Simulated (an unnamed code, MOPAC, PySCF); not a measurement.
Pair of molecules: CH4O (SMILES CO) (first 6 atoms) with CH4O (SMILES CO); geometry from B3LYP-D3(BJ)/def2-TZVP, rigid monomers moved along the line of their centres of mass till O2···H12 is 1.71 Å.
(charge 0, multiplicity 1):
```xyz
12

C      0.305    -0.593    -0.152
O     -0.633     0.239     0.535
H      0.065    -1.653    -0.036
H      1.276    -0.406     0.301
H      0.355    -0.342    -1.215
H     -1.512     0.089     0.173
C      0.473     0.484     3.733
O     -0.217    -0.545     3.050
H      1.383     0.797     3.205
H      0.764     0.093     4.708
H     -0.153     1.370     3.893
H     -0.467    -0.216     2.172
```

Monomers are frozen at their geometry in the pair; levels with a basis set take the counterpoise correction. Rows marked so take none.

Cores are frozen in the correlated methods. Rows in 6-311+G**, 6-31G*, STO-3G carry no dispersion term and start afresh at each structure (6-31G* with six Cartesian d functions). MP2/6-31G* freezes PySCF's default core. The state that PM6, PM7 reach isn't checked; PM7 holds dispersion and hydrogen-bond terms.

Codes used: unnamed code; MOPAC for PM6, PM7 (differences of heats of formation); PySCF for 6-311+G** rows, 6-31G* rows, STO-3G rows, the dispersion terms.

Other levels give for the interaction energy: PBE/def2-TZVPPD -4.28; B3LYP/def2-TZVPPD -3.49; B3LYP-D3(BJ)/def2-TZVPPD -5.17; wB97M-V/def2-TZVPPD -4.92; CCSD(T)/aug-cc-pVDZ -3.90 kcal/mol.

Common cheap choices:

```csv
level,interaction energy (kcal/mol)
PM6,-2.78
PM7,-5.86
HF/STO-3G (no counterpoise),-5.53
BP86/6-31G* (no counterpoise),-6.34
B3LYP/6-31G* (no counterpoise),-6.71
B3LYP/6-311+G** (no counterpoise),-4.63
MP2/6-31G*,-3.77
MP2/6-31G* (no counterpoise),-7.10
```
